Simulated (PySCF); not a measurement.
# SiH4O (silanol): levels of theory compared

Aim: a comparison of 3 runs (SVWN5/STO-3G, CCSDTQ/STO-3G, UCCSD(T)/STO-3G) of SiH4O (silanol). 

The results are computed with PySCF 2.14.0.

2 further runs of the same task are left out: 2 set aside as unsound or not needed.

### 1 Starting point

The species is SiH4O (6 atoms), meant as a singlet with charge 0. As SMILES, `O[SiH3]`. One bond was lengthened or shortened from a relaxed shape.

Bond lengths: O1–Si2 1.977 Å, O1–H3 0.957 Å, Si2–H4 1.489 Å, Si2–H5 1.481 Å, Si2–H6 1.489 Å. Angles: O1–Si2–H4 111.7°, O1–Si2–H5 105.9°, O1–Si2–H6 111.7°, Si2–O1–H3 117.9°, H4–Si2–H5 109.9°, H4–Si2–H6 107.9°, H5–Si2–H6 109.9°.

### 2 The energy at SVWN5/STO-3G (run 1)

input.xyz reads:

```xyz
6
H4OSi
O      0.771161    -1.305620     0.540183
Si    -0.035700     0.346500    -0.187000
H      0.203561    -1.904520     1.025883
H     -1.128300     0.045700    -1.152800
H      1.060500     1.064900    -0.875600
H     -0.602300     1.202400     0.891700
```

job.py reads:

```python
from pyscf import gto, dft

mol = gto.M(
    atom='input.xyz',
    basis='sto-3g',
    verbose=4,
    max_memory=1860,
)

myscf = dft.RKS(mol)
myscf.xc = 'svwn'
myscf.conv_tol = 1e-10
myscf.grids.level = 5
myscf.kernel()
if not myscf.converged:
    myscf = myscf.newton().run(myscf.mo_coeff, myscf.mo_occ)

e_tot = myscf.e_tot
print('Final energy', e_tot)
```

Command:

```console
$ OMP_NUM_THREADS=1 python job.py
```

What it wrote:

```text
PySCF version 2.14.0

[... 76 lines left out ...]
converged SCF energy = -360.868956406456
Final energy -360.8689564064563
```

Wall time 1.9 s (1 thread of Intel Xeon Platinum 8488C (Sapphire Rapids), shared host); peak memory 0.14 GiB.

### 3 The energy at CCSDTQ/STO-3G (run 2)

input.xyz is that of step 2.

input.py reads:

```python
from pyscf import gto, scf, cc

molecule = gto.Mole()
molecule.atom = 'input.xyz'
molecule.charge = 0
molecule.max_memory = 1860
molecule.verbose = 4
molecule.basis = 'sto-3g'
molecule.spin = 0
molecule.build()

mf = scf.RHF(molecule)
mf.conv_tol = 1e-10
mf.kernel()
if not mf.converged:
    mf = mf.newton().run(mf.mo_coeff, mf.mo_occ)

mycc = cc.CCSDTQ(mf, frozen=6)
mycc.kernel()
e_tot = mycc.e_tot
print('E = %.10f Eh' % e_tot)
```

Command:

```console
$ OMP_NUM_THREADS=1 python input.py
```

What it wrote:

```text
PySCF version 2.14.0

[... 58 lines left out ...]
converged SCF energy = -361.716384212919
[... 20 lines left out ...]
Init t2, MP2 energy = -361.800068355473  E_corr(MP2) -0.083684142554
[... 16 lines left out ...]
RCCSDTQ converged
[... 3 lines left out ...]
E = -361.8365231990 Eh
```

It took 14 s on 1 thread of Intel Xeon Platinum 8488C (Sapphire Rapids), shared host; peak memory 0.13 GiB.

### 4 The energy at UCCSD(T)/STO-3G (run 3)

mol.xyz reads:

```xyz
6

O      0.771161    -1.305620     0.540183
Si    -0.035700     0.346500    -0.187000
H      0.203561    -1.904520     1.025883
H     -1.128300     0.045700    -1.152800
H      1.060500     1.064900    -0.875600
H     -0.602300     1.202400     0.891700
```

calc.py reads:

```python
from pyscf import gto, cc

mol = gto.M(
    atom='mol.xyz',
    max_memory=1860,
    spin=0,
    basis='sto-3g',
    verbose=3,
    charge=0,
)

mf = mol.UHF()
mf.conv_tol = 1e-10
mf.kernel()
if not mf.converged:
    mf = mf.newton().run(mf.mo_coeff, mf.mo_occ)
for _ in range(3):
    mo, _, stable, _ = mf.stability(return_status=True)
    if stable:
        break
    mf.kernel(mf.make_rdm1(mo, mf.mo_occ))

mycc = cc.CCSD(mf, frozen=6)
mycc.kernel()
e_t = mycc.ccsd_t()
etot = mycc.e_tot + e_t
print(f'total energy: {etot:.8f} hartree')
```

Command:

```console
$ OMP_NUM_THREADS=1 python calc.py
```

What it wrote:

```text
converged SCF energy = -361.716384212918  <S^2> = 1.3931967e-11  2S+1 = 1
<class 'pyscf.scf.uhf.UHF'> wavefunction is stable in the internal stability analysis
E(UCCSD) = -361.8344916467166  E_corr = -0.1181074337982803
UCCSD(T) correction = -0.00145312169676076
total energy: -361.83594477 hartree
```

Wall time 0.81 s (1 thread of Intel Xeon Platinum 8488C (Sapphire Rapids), shared host); peak memory 0.12 GiB.

### 5 All runs side by side

```
run            level  integration grid  frozen core orbitals  energy (Eh)  dipole moment (D) of the reference  HOMO energy (eV)  LUMO energy (eV)  wall time
  1     SVWN5/STO-3G                 5                     –  -360.868956                                1.25             -1.10              3.37      1.9 s
  2    CCSDTQ/STO-3G                 –                     6  -361.836523                                1.50             -8.93              9.51       14 s
  3  UCCSD(T)/STO-3G                 –                     6  -361.835945                                1.50             -8.93              9.51     0.81 s
```

### 6 Results

| quantity | value |
| --- | --- |
| run 3: total energy | -361.83594 Eh |
| run 3: dipole moment (Hartree–Fock density) | 1.50 D |
| run 3: HOMO energy (Hartree–Fock orbitals) | -8.93 eV |
| run 3: LUMO energy (Hartree–Fock orbitals) | 9.51 eV |
| run 3: HOMO–LUMO gap (Hartree–Fock orbitals) | 18.44 eV |
| run 3: correlation energy (6 core orbitals frozen) | -119.6 mEh |
| run 3: (T) correction | -1.45 mEh |
| run 3: T1 diagnostic | 0.013 |

What this shows: In runs 1, 2, 3 the basis is minimal, so the values are rough. All runs together took 16 s, the longest 14 s.
